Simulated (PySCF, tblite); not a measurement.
# C₄H₄S: diradical character, part 3 of 4

tblite 0.8.0 and PySCF 2.14.0. Atoms count from 0. The steps go on from the part before.

### 11 Diradical character: CASSCF and SC-NEVPT2/def2-SVP, X2C (2,2), geometry of multiplicity 3

The job: settings as JSON, then the geometry in Å.

```
{"job": {"kind": "cas", "basis": "def2-SVP", "active": "magnetic", "x2c": true, "fc": false, "xc": "PBE"}, "charge": 0, "high_spin_multiplicity": 3}
C      1.402102    -0.611524     1.358309
C      1.702430     0.514464     0.754036
C      1.293861    -0.667818    -0.092716
S      0.059725    -0.855625    -1.266300
C     -1.389151    -0.088274    -0.473295
H      2.019628     1.549423     0.656160
H     -1.222144     0.984564    -0.303205
H     -2.233733    -0.221485    -1.163444
H     -1.605694    -0.591638     0.479998
```

With the program's defaults for keys left out, this is: CASSCF and SC-NEVPT2/def2-SVP spin states, scalar X2C, gas phase.

The program printed:

```text
start orbitals: natural orbitals of the high-spin PBE determinant (converged)
active space: 2 electrons in 2 orbitals, 21 closed; orbitals optimised for multiplicities 3 1
macro   0  E = -551.8256342015  dE =  0.000e+00  |g| = 8.521e-01
macro   1  E = -551.8614202796  dE = -3.579e-02  |g| = 1.586e-01
macro   2  E = -551.8666372897  dE = -5.217e-03  |g| = 1.069e-01
macro   3  E = -551.8687448947  dE = -2.108e-03  |g| = 7.506e-02
macro   4  E = -551.8699821884  dE = -1.237e-03  |g| = 3.616e-02
macro   5  E = -551.8704535721  dE = -4.714e-04  |g| = 3.003e-02
macro   6  E = -551.8708024578  dE = -3.489e-04  |g| = 2.456e-02
macro   7  E = -551.8709857291  dE = -1.833e-04  |g| = 1.674e-02
macro   8  E = -551.8710795293  dE = -9.380e-05  |g| = 1.026e-02
macro   9  E = -551.8711263748  dE = -4.685e-05  |g| = 8.139e-03
macro  10  E = -551.8711702449  dE = -4.387e-05  |g| = 8.597e-03
macro  11  E = -551.8712086361  dE = -3.839e-05  |g| = 8.237e-03
macro  12  E = -551.8712294225  dE = -2.079e-05  |g| = 4.606e-03
macro  13  E = -551.8712345115  dE = -5.089e-06  |g| = 1.742e-03
macro  14  E = -551.8712353881  dE = -8.767e-07  |g| = 9.762e-04
macro  15  E = -551.8712355838  dE = -1.957e-07  |g| = 4.700e-04
macro  16  E = -551.8712356724  dE = -8.856e-08  |g| = 2.341e-04
CASSCF converged, mean energy = -551.8712356724
2S+1 = 3  root 0  E(CAS) = -551.87233871  E(NEVPT2) = -552.52686303  occupations 1.000 1.000
2S+1 = 1  root 0  E(CAS) = -551.87013264  E(NEVPT2) = -552.52963255  occupations 1.533 0.467
2S+1 = 1  root 1  E(CAS) = -551.75504041  E(NEVPT2) = -552.57871235  occupations 1.961 0.039
2S+1 = 1  root 2  E(CAS) = -551.59194346  E(NEVPT2) = -552.50492720  occupations 1.992 0.008
D(spin-spin) = 0.1536 cm-1, E/D = 0.172
D(spin-orbit) = -0.0202 cm-1, D(total) = 0.1562 cm-1, E/D = 0.202
```

Run time: 9 s. Hardware: 1 thread of Intel Xeon Platinum 8488C, shared host; peak memory 0.43 GiB.

J and the spin gap of this run are not to be taken as properties: root 1 of multiplicity 1 falls 31 kcal/mol below the states compared once NEVPT2 is added, so the orbitals were not made for the lowest state.

### 12 Diradical character: HF/def2-SVP, other SCF options, geometry of multiplicity 3

Settings changed since step 11:

```diff
@@ -1,2 +1,2 @@
-{"job": {"kind": "cas", "basis": "def2-SVP", "active": "magnetic", "x2c": true, "fc": false, "xc": "PBE"}, "charge": 0, "high_spin_multiplicity": 3}
+{"job": {"kind": "bs", "xc": "HF", "basis": "def2-SVP", "rks": true, "grid": 1, "scf": {"max_cycle": 6}}, "charge": 0, "high_spin_multiplicity": 3}
 C      1.402102    -0.611524     1.358309
```

With the program's defaults for keys left out, this is: HF/def2-SVP high-spin, broken-symmetry and restricted single points, gas phase.

The program printed:

```text
high-spin state, multiplicity 3
final grid: 36928 points
cycle   1  E = -550.7636443021  dE =  1.074e+00  |g| = 3.180e-01  |ddm| = 2.497e+00
cycle   2  E = -550.8408608329  dE = -7.722e-02  |g| = 1.582e-01  |ddm| = 6.213e-01
cycle   3  E = -550.8573812609  dE = -1.652e-02  |g| = 5.942e-02  |ddm| = 2.554e-01
cycle   4  E = -550.8633221991  dE = -5.941e-03  |g| = 2.994e-02  |ddm| = 1.893e-01
cycle   5  E = -550.8650482278  dE = -1.726e-03  |g| = 1.858e-02  |ddm| = 8.914e-02
cycle   6  E = -550.8664291797  dE = -1.381e-03  |g| = 1.055e-02  |ddm| = 9.992e-02
SCF not converged, last energy = -550.8664291797

broken-symmetry state, M_S = 0, start: spins of the second site flipped
final grid: 36928 points
cycle   1  E = -550.8556665445  dE = -1.062e-02  |g| = 3.866e-02  |ddm| = 2.854e-01
cycle   2  E = -550.8579342810  dE = -2.268e-03  |g| = 2.194e-02  |ddm| = 1.153e-01
cycle   3  E = -550.8594914921  dE = -1.557e-03  |g| = 1.447e-02  |ddm| = 8.738e-02
cycle   4  E = -550.8604496914  dE = -9.582e-04  |g| = 1.256e-02  |ddm| = 5.402e-02
cycle   5  E = -550.8613966671  dE = -9.470e-04  |g| = 9.428e-03  |ddm| = 6.872e-02
cycle   6  E = -550.8624087660  dE = -1.012e-03  |g| = 5.375e-03  |ddm| = 1.170e-01
SCF not converged, last energy = -550.8624087660

<S^2> high spin = 2.0357, broken symmetry = 1.0753
E(HS) - E(BS) = -882.38 cm-1
J_noodleman = 882.38 cm-1
J_unprojected = 441.19 cm-1
J_yamaguchi = 918.77 cm-1

restricted closed-shell singlet
final grid: 36928 points
cycle   1  E = -550.8257610454  dE = -4.125e-02  |g| = 3.498e-01  |ddm| = 1.252e+00
cycle   2  E = -550.8392975813  dE = -1.354e-02  |g| = 2.541e-01  |ddm| = 7.916e-01
cycle   3  E = -550.8568927101  dE = -1.760e-02  |g| = 2.609e-02  |ddm| = 3.032e-01
cycle   4  E = -550.8572444215  dE = -3.517e-04  |g| = 1.204e-02  |ddm| = 5.178e-02
cycle   5  E = -550.8573931677  dE = -1.487e-04  |g| = 5.094e-03  |ddm| = 3.796e-02
cycle   6  E = -550.8574325956  dE = -3.943e-05  |g| = 1.734e-03  |ddm| = 2.337e-02
SCF not converged, last energy = -550.8574325956
```

Run time: 1.7 s. Hardware: 1 thread of Intel Xeon Platinum 8488C, shared host; peak memory 0.43 GiB.

What is wrong: the input is at fault (too few SCF cycles), so numbers printed on the way are no properties; the log names what stopped the run.

### 13 Diradical character: CASSCF and SC-NEVPT2/def2-SVP (2,2), geometry of multiplicity 1

The job: settings as JSON, then the geometry in Å.

```
{"job": {"kind": "cas", "basis": "def2-SVP", "active": "magnetic"}, "charge": 0, "high_spin_multiplicity": 3}
C      1.002902     0.491598     1.478617
C      2.155647     0.374232     0.699938
C      0.987484     0.113545     0.094213
S      0.061517    -0.319907    -1.240968
C     -1.604842    -0.278441    -0.524554
H      3.241256     0.448359     0.637859
H     -1.794770     0.701209    -0.068060
H     -2.304149    -0.447859    -1.354043
H     -1.718020    -1.070649     0.226542
```

Level: CASSCF and SC-NEVPT2/def2-SVP spin states, gas phase.

The program printed:

```text
start orbitals: natural orbitals of the high-spin HF determinant (converged)
active space: 2 electrons in 2 orbitals, 21 closed; orbitals optimised for multiplicities 3 1
macro   0  E = -550.8894462833  dE =  0.000e+00  |g| = 2.572e-01
macro   1  E = -550.8971422539  dE = -7.696e-03  |g| = 1.021e-01
macro   2  E = -550.8992447966  dE = -2.103e-03  |g| = 3.965e-02
macro   3  E = -550.8998395970  dE = -5.948e-04  |g| = 2.023e-02
macro   4  E = -550.9000076718  dE = -1.681e-04  |g| = 1.156e-02
macro   5  E = -550.9000446462  dE = -3.697e-05  |g| = 5.599e-03
macro   6  E = -550.9000551506  dE = -1.050e-05  |g| = 2.509e-03
macro   7  E = -550.9000575803  dE = -2.430e-06  |g| = 1.458e-03
macro   8  E = -550.9000581932  dE = -6.128e-07  |g| = 6.868e-04
macro   9  E = -550.9000583441  dE = -1.510e-07  |g| = 4.146e-04
macro  10  E = -550.9000583780  dE = -3.385e-08  |g| = 1.863e-04
CASSCF converged, mean energy = -550.9000583780
2S+1 = 3  root 0  E(CAS) = -550.84206897  E(NEVPT2) = -551.45929208  occupations 1.000 1.000
2S+1 = 1  root 0  E(CAS) = -550.95804778  E(NEVPT2) = -551.58365936  occupations 1.965 0.035
2S+1 = 1  root 1  E(CAS) = -550.72325207  E(NEVPT2) = -551.38375387  occupations 1.000 1.000
2S+1 = 1  root 2  E(CAS) = -550.50286855  E(NEVPT2) = -551.18177251  occupations 1.965 0.035
D(spin-spin) = 0.5643 cm-1, E/D = 0.321
D(spin-orbit) = -0.0018 cm-1, D(total) = 0.5626 cm-1, E/D = 0.322
```

Wall time 2.9 s (1 thread of Intel Xeon Platinum 8488C, shared host); peak memory 0.43 GiB.

In short:

| quantity | value |
| --- | --- |
| low less high spin (NEVPT2) | -78.0 kcal/mol |
| diradical index y0 | 0.03 |
| zero-field D | 0.563 cm⁻¹ |

### 14 Diradical character: CASSCF and SC-NEVPT2/def2-SVP (4,4), geometry of multiplicity 1

Settings changed since step 13:

```diff
@@ -1,2 +1,2 @@
-{"job": {"kind": "cas", "basis": "def2-SVP", "active": "magnetic"}, "charge": 0, "high_spin_multiplicity": 3}
+{"job": {"kind": "cas", "basis": "def2-SVP", "active": "natural", "max": 8}, "charge": 0, "high_spin_multiplicity": 3}
 C      1.002902     0.491598     1.478617
```

Method: CASSCF and SC-NEVPT2/def2-SVP spin states, gas phase.

The program printed:

```text
start orbitals: natural orbitals of the high-spin HF determinant (converged)
active space: 4 electrons in 4 orbitals, 20 closed; orbitals optimised for multiplicities 3 1
macro   0  E = -550.9129568650  dE =  0.000e+00  |g| = 2.238e-01
macro   1  E = -550.9203917131  dE = -7.435e-03  |g| = 5.337e-02
macro   2  E = -550.9212963105  dE = -9.046e-04  |g| = 2.453e-02
macro   3  E = -550.9214765208  dE = -1.802e-04  |g| = 1.244e-02
macro   4  E = -550.9215152980  dE = -3.878e-05  |g| = 5.752e-03
macro   5  E = -550.9215245602  dE = -9.262e-06  |g| = 2.752e-03
macro   6  E = -550.9215275784  dE = -3.018e-06  |g| = 1.453e-03
macro   7  E = -550.9215283565  dE = -7.780e-07  |g| = 8.309e-04
macro   8  E = -550.9215285646  dE = -2.081e-07  |g| = 3.995e-04
macro   9  E = -550.9215285983  dE = -3.375e-08  |g| = 1.669e-04
CASSCF converged, mean energy = -550.9215285983
2S+1 = 3  root 0  E(CAS) = -550.86570072  E(NEVPT2) = -551.46211992  occupations 1.939 1.000 0.989 0.071
2S+1 = 3  root 1  E(CAS) = -550.76017361  E(NEVPT2) = -551.41169806  occupations 1.837 1.000 0.998 0.165
2S+1 = 1  root 0  E(CAS) = -550.97735648  E(NEVPT2) = -551.58506880  occupations 1.965 1.952 0.047 0.036
2S+1 = 1  root 1  E(CAS) = -550.77086703  E(NEVPT2) = -551.41340117  occupations 1.861 1.000 0.988 0.150
2S+1 = 1  root 2  E(CAS) = -550.74601054  E(NEVPT2) = -551.38816480  occupations 1.937 1.000 0.995 0.068
D(spin-spin) = 0.5889 cm-1, E/D = 0.305
D(spin-orbit) = -0.0076 cm-1, D(total) = 0.5814 cm-1, E/D = 0.309
```

It took 1.6 s on 1 thread of Intel Xeon Platinum 8488C, shared host; peak memory 0.43 GiB.

Key values:

| quantity | value |
| --- | --- |
| low less high spin (NEVPT2) | -77.2 kcal/mol |
| diradical index y0 | 0.05 |
| zero-field D | 0.581 cm⁻¹ |

### 15 Diradical character: CASSCF and SC-NEVPT2/def2-SVP (4,4), geometry of multiplicity 1

Settings changed since step 14:

```diff
@@ -1,2 +1,2 @@
-{"job": {"kind": "cas", "basis": "def2-SVP", "active": "natural", "max": 8}, "charge": 0, "high_spin_multiplicity": 3}
+{"job": {"kind": "cas", "basis": "def2-SVP", "active": "natural", "max": 8, "thr": 0.006, "orbitals": "high"}, "charge": 0, "high_spin_multiplicity": 3}
 C      1.002902     0.491598     1.478617
```

With the program's defaults for keys left out, this is: CASSCF and SC-NEVPT2/def2-SVP spin states, gas phase.

The program printed:

```text
start orbitals: natural orbitals of the high-spin HF determinant (converged)
active space: 4 electrons in 4 orbitals, 20 closed; orbitals optimised for multiplicities 3
macro   0  E = -550.8661684367  dE =  0.000e+00  |g| = 6.243e-02
macro   1  E = -550.8685160004  dE = -2.348e-03  |g| = 3.459e-02
macro   2  E = -550.8695275256  dE = -1.012e-03  |g| = 2.784e-02
macro   3  E = -550.8697395362  dE = -2.120e-04  |g| = 1.193e-02
macro   4  E = -550.8698147817  dE = -7.525e-05  |g| = 5.803e-03
macro   5  E = -550.8698307549  dE = -1.597e-05  |g| = 3.372e-03
macro   6  E = -550.8698364249  dE = -5.670e-06  |g| = 1.633e-03
macro   7  E = -550.8698377118  dE = -1.287e-06  |g| = 1.041e-03
macro   8  E = -550.8698382022  dE = -4.904e-07  |g| = 5.077e-04
macro   9  E = -550.8698382698  dE = -6.753e-08  |g| = 2.088e-04
CASSCF converged, mean energy = -550.8698382698
2S+1 = 3  root 0  E(CAS) = -550.86983827  E(NEVPT2) = -551.46043025  occupations 1.935 1.000 0.989 0.076
2S+1 = 3  root 1  E(CAS) = -550.77281124  E(NEVPT2) = -551.41100042  occupations 1.841 1.000 0.998 0.160
2S+1 = 1  root 0  E(CAS) = -550.96174657  E(NEVPT2) = -551.58062119  occupations 1.961 1.950 0.049 0.041
2S+1 = 1  root 1  E(CAS) = -550.78302150  E(NEVPT2) = -551.41322176  occupations 1.853 1.000 0.993 0.153
2S+1 = 1  root 2  E(CAS) = -550.75132940  E(NEVPT2) = -551.38514393  occupations 1.938 1.000 0.990 0.072
D(spin-spin) = 0.6456 cm-1, E/D = 0.291
D(spin-orbit) = -0.0081 cm-1, D(total) = 0.6375 cm-1, E/D = 0.294
```

Run time: 1.6 s. Hardware: 1 thread of Intel Xeon Platinum 8488C, shared host; peak memory 0.43 GiB.

J and the spin gap of this run are not to be taken as properties: the orbitals were optimised for multiplicity 3 alone, so the other state lies too high.

### 16 Diradical character: HF/def2-SVP, geometry of multiplicity 1

Settings changed since step 15:

```diff
@@ -1,2 +1,2 @@
-{"job": {"kind": "cas", "basis": "def2-SVP", "active": "natural", "max": 8, "thr": 0.006, "orbitals": "high"}, "charge": 0, "high_spin_multiplicity": 3}
+{"job": {"kind": "bs", "xc": "HF", "basis": "def2-SVP", "rks": true, "grid": 1}, "charge": 0, "high_spin_multiplicity": 3}
 C      1.002902     0.491598     1.478617
```

With the program's defaults for keys left out, this is: HF/def2-SVP high-spin, broken-symmetry and restricted single points, gas phase.

The program printed:

```text
high-spin state, multiplicity 3
final grid: 78072 points
cycle   1  E = -550.7069190792  dE =  1.334e+00  |g| = 3.619e-01  |ddm| = 2.476e+00
cycle   2  E = -550.8042625130  dE = -9.734e-02  |g| = 2.214e-01  |ddm| = 6.190e-01
cycle   3  E = -550.8346687958  dE = -3.041e-02  |g| = 7.633e-02  |ddm| = 3.149e-01
cycle   4  E = -550.8475322014  dE = -1.286e-02  |g| = 4.304e-02  |ddm| = 2.253e-01
cycle   5  E = -550.8515202264  dE = -3.988e-03  |g| = 2.563e-02  |ddm| = 1.206e-01
cycle   6  E = -550.8535911011  dE = -2.071e-03  |g| = 1.193e-02  |ddm| = 1.133e-01
cycle   7  E = -550.8539822337  dE = -3.911e-04  |g| = 5.817e-03  |ddm| = 4.713e-02
cycle   8  E = -550.8540868362  dE = -1.046e-04  |g| = 3.021e-03  |ddm| = 2.485e-02
cycle   9  E = -550.8541241211  dE = -3.728e-05  |g| = 2.028e-03  |ddm| = 1.566e-02
cycle  10  E = -550.8541406791  dE = -1.656e-05  |g| = 1.600e-03  |ddm| = 8.941e-03
cycle  11  E = -550.8541579472  dE = -1.727e-05  |g| = 1.251e-03  |ddm| = 1.155e-02
cycle  12  E = -550.8541760457  dE = -1.810e-05  |g| = 6.706e-04  |ddm| = 1.835e-02
cycle  13  E = -550.8541809560  dE = -4.910e-06  |g| = 3.118e-04  |ddm| = 1.104e-02
cycle  14  E = -550.8541815171  dE = -5.611e-07  |g| = 1.891e-04  |ddm| = 2.869e-03
cycle  15  E = -550.8541816612  dE = -1.442e-07  |g| = 1.078e-04  |ddm| = 1.038e-03
cycle  16  E = -550.8541817178  dE = -5.656e-08  |g| = 4.554e-05  |ddm| = 9.234e-04
cycle  17  E = -550.8541817228  dE = -4.980e-09  |g| = 2.464e-05  |ddm| = 1.943e-04
converged SCF energy = -550.8541817228

broken-symmetry state, M_S = 0, start: spins of the second site flipped
final grid: 36928 points
cycle   1  E = -550.8010554543  dE = -1.420e-02  |g| = 4.667e-02  |ddm| = 3.814e-01
cycle   2  E = -550.8042932693  dE = -3.238e-03  |g| = 2.718e-02  |ddm| = 1.474e-01
cycle   3  E = -550.8070780925  dE = -2.785e-03  |g| = 2.554e-02  |ddm| = 1.313e-01
cycle   4  E = -550.8088183939  dE = -1.740e-03  |g| = 2.878e-02  |ddm| = 7.202e-02
cycle   5  E = -550.8060119888  dE =  2.806e-03  |g| = 1.881e-02  |ddm| = 1.619e-01
cycle   6  E = -550.8070064560  dE = -9.945e-04  |g| = 1.220e-02  |ddm| = 1.120e-01
cycle   7  E = -550.8077952659  dE = -7.888e-04  |g| = 9.940e-03  |ddm| = 7.018e-02
cycle   8  E = -550.8086759954  dE = -8.807e-04  |g| = 7.720e-03  |ddm| = 9.433e-02
cycle   9  E = -550.8093779105  dE = -7.019e-04  |g| = 4.609e-03  |ddm| = 1.201e-01
cycle  10  E = -550.8095257417  dE = -1.478e-04  |g| = 2.739e-03  |ddm| = 5.062e-02
cycle  11  E = -550.8095721120  dE = -4.637e-05  |g| = 1.316e-03  |ddm| = 3.015e-02
cycle  12  E = -550.8095827982  dE = -1.069e-05  |g| = 5.358e-04  |ddm| = 2.259e-02
cycle  13  E = -550.8095834552  dE = -6.569e-07  |g| = 2.584e-04  |ddm| = 3.731e-03
cycle  14  E = -550.8095836198  dE = -1.646e-07  |g| = 2.172e-04  |ddm| = 2.897e-03
cycle  15  E = -550.8095838254  dE = -2.057e-07  |g| = 2.224e-04  |ddm| = 1.410e-03
cycle  16  E = -550.8095837778  dE =  4.760e-08  |g| = 2.100e-04  |ddm| = 3.657e-04
cycle  17  E = -550.8095837137  dE =  6.418e-08  |g| = 1.802e-04  |ddm| = 5.311e-04
cycle  18  E = -550.8095836548  dE =  5.889e-08  |g| = 1.182e-04  |ddm| = 8.905e-04
cycle  19  E = -550.8095836519  dE =  2.884e-09  |g| = 3.956e-05  |ddm| = 8.589e-04
converged SCF energy = -550.8095836519

<S^2> high spin = 2.1255, broken symmetry = 1.1378
E(HS) - E(BS) = -9788.15 cm-1
J_noodleman = 9788.15 cm-1
J_unprojected = 4894.07 cm-1
J_yamaguchi = 9909.77 cm-1

restricted closed-shell singlet
final grid: 36928 points
cycle   1  E = -550.9492886171  dE = -1.696e-02  |g| = 1.082e-01  |ddm| = 8.894e-01
cycle   2  E = -550.9518933134  dE = -2.605e-03  |g| = 6.744e-02  |ddm| = 1.668e-01
cycle   3  E = -550.9530197304  dE = -1.126e-03  |g| = 8.992e-03  |ddm| = 1.121e-01
cycle   4  E = -550.9531011218  dE = -8.139e-05  |g| = 2.877e-03  |ddm| = 4.765e-02
cycle   5  E = -550.9531068369  dE = -5.715e-06  |g| = 1.102e-03  |ddm| = 8.554e-03
cycle   6  E = -550.9531077026  dE = -8.657e-07  |g| = 2.401e-04  |ddm| = 2.914e-03
cycle   7  E = -550.9531077624  dE = -5.979e-08  |g| = 6.119e-05  |ddm| = 8.745e-04
cycle   8  E = -550.9531077658  dE = -3.331e-09  |g| = 1.651e-05  |ddm| = 2.693e-04
converged SCF energy = -550.9531077658
```

Run time: 1.9 s. Hardware: 1 thread of Intel Xeon Platinum 8488C, shared host; peak memory 0.43 GiB.

J and the spin gap of this run are not to be taken as properties: a closed-shell solution lies below the broken-symmetry one.

Key values:

| quantity | value |
| --- | --- |
| closed shell less high spin | -62.1 kcal/mol |

### 17 Diradical character: TPSSh/def2-SVP, geometry of multiplicity 1

Settings changed since step 16:

```diff
@@ -1,2 +1,2 @@
-{"job": {"kind": "bs", "xc": "HF", "basis": "def2-SVP", "rks": true, "grid": 1}, "charge": 0, "high_spin_multiplicity": 3}
+{"job": {"kind": "bs", "xc": "TPSSh", "basis": "def2-SVP", "rks": true, "grid": 2}, "charge": 0, "high_spin_multiplicity": 3}
 C      1.002902     0.491598     1.478617
```

Method: TPSSh/def2-SVP high-spin, broken-symmetry and restricted single points, gas phase.

The program printed:

```text
high-spin state, multiplicity 3
final grid: 78072 points
cycle   1  E = -552.5550649852  dE = -2.319e-02  |g| = 6.813e-02  |ddm| = 5.124e-01
cycle   2  E = -552.5535300425  dE =  1.535e-03  |g| = 9.484e-02  |ddm| = 2.030e-01
cycle   3  E = -552.5585695381  dE = -5.039e-03  |g| = 2.352e-02  |ddm| = 1.422e-01
cycle   4  E = -552.5589195767  dE = -3.500e-04  |g| = 9.923e-03  |ddm| = 2.874e-02
cycle   5  E = -552.5591490429  dE = -2.295e-04  |g| = 9.969e-03  |ddm| = 6.248e-02
cycle   6  E = -552.5593077426  dE = -1.587e-04  |g| = 5.064e-03  |ddm| = 3.922e-02
cycle   7  E = -552.5593927293  dE = -8.499e-05  |g| = 4.193e-03  |ddm| = 4.556e-02
cycle   8  E = -552.5594325466  dE = -3.982e-05  |g| = 2.435e-03  |ddm| = 3.066e-02
cycle   9  E = -552.5594498998  dE = -1.735e-05  |g| = 6.321e-04  |ddm| = 3.006e-02
cycle  10  E = -552.5594510312  dE = -1.131e-06  |g| = 4.196e-04  |ddm| = 8.219e-03
cycle  11  E = -552.5594511859  dE = -1.547e-07  |g| = 8.256e-05  |ddm| = 2.562e-03
cycle  12  E = -552.5594511858  dE =  8.413e-11  |g| = 6.782e-05  |ddm| = 7.486e-04
converged SCF energy = -552.5594511858

broken-symmetry state, M_S = 0, start: spins of the second site flipped
final grid: 78072 points
cycle   1  E = -552.6566153058  dE = -1.155e-01  |g| = 9.769e-02  |ddm| = 9.896e-01
cycle   2  E = -552.6623486627  dE = -5.733e-03  |g| = 1.163e-01  |ddm| = 6.121e-01
cycle   3  E = -552.6706336355  dE = -8.285e-03  |g| = 4.136e-02  |ddm| = 2.123e-01
cycle   4  E = -552.6733993486  dE = -2.766e-03  |g| = 1.798e-02  |ddm| = 1.253e-01
cycle   5  E = -552.6744777179  dE = -1.078e-03  |g| = 1.661e-02  |ddm| = 1.208e-01
cycle   6  E = -552.6749137062  dE = -4.360e-04  |g| = 5.256e-03  |ddm| = 6.898e-02
cycle   7  E = -552.6749710196  dE = -5.731e-05  |g| = 1.955e-03  |ddm| = 3.035e-02
cycle   8  E = -552.6749754734  dE = -4.454e-06  |g| = 7.857e-04  |ddm| = 1.061e-02
cycle   9  E = -552.6749758105  dE = -3.371e-07  |g| = 2.279e-04  |ddm| = 2.186e-03
cycle  10  E = -552.6749758489  dE = -3.838e-08  |g| = 7.216e-05  |ddm| = 5.658e-04
cycle  11  E = -552.6749758524  dE = -3.471e-09  |g| = 2.641e-05  |ddm| = 1.918e-04
converged SCF energy = -552.6749758524

<S^2> high spin = 2.0091, broken symmetry = 0.0000
E(HS) - E(BS) = 25354.73 cm-1
J_noodleman = -25354.73 cm-1
J_unprojected = -12677.37 cm-1
J_yamaguchi = -12620.18 cm-1

restricted closed-shell singlet
final grid: 78072 points
cycle   1  E = -552.6694315053  dE = -6.245e-03  |g| = 1.391e-01  |ddm| = 1.313e+00
cycle   2  E = -552.6566977148  dE =  1.273e-02  |g| = 2.588e-01  |ddm| = 7.246e-01
cycle   3  E = -552.6749533447  dE = -1.826e-02  |g| = 9.833e-03  |ddm| = 3.712e-01
cycle   4  E = -552.6749718834  dE = -1.854e-05  |g| = 3.679e-03  |ddm| = 2.060e-02
cycle   5  E = -552.6749754704  dE = -3.587e-06  |g| = 1.085e-03  |ddm| = 7.416e-03
cycle   6  E = -552.6749758190  dE = -3.485e-07  |g| = 3.444e-04  |ddm| = 2.127e-03
cycle   7  E = -552.6749758492  dE = -3.027e-08  |g| = 1.195e-04  |ddm| = 5.535e-04
cycle   8  E = -552.6749758528  dE = -3.604e-09  |g| = 2.433e-05  |ddm| = 1.766e-04
converged SCF energy = -552.6749758528
```

It took 22 s on 1 thread of Intel Xeon Platinum 8488C, shared host; peak memory 0.45 GiB.

The broken-symmetry state collapsed to a closed shell, so its J has no meaning.

In short:

| quantity | value |
| --- | --- |
| closed shell less high spin | -72.5 kcal/mol |

(Part 3 of 4 ends here.)
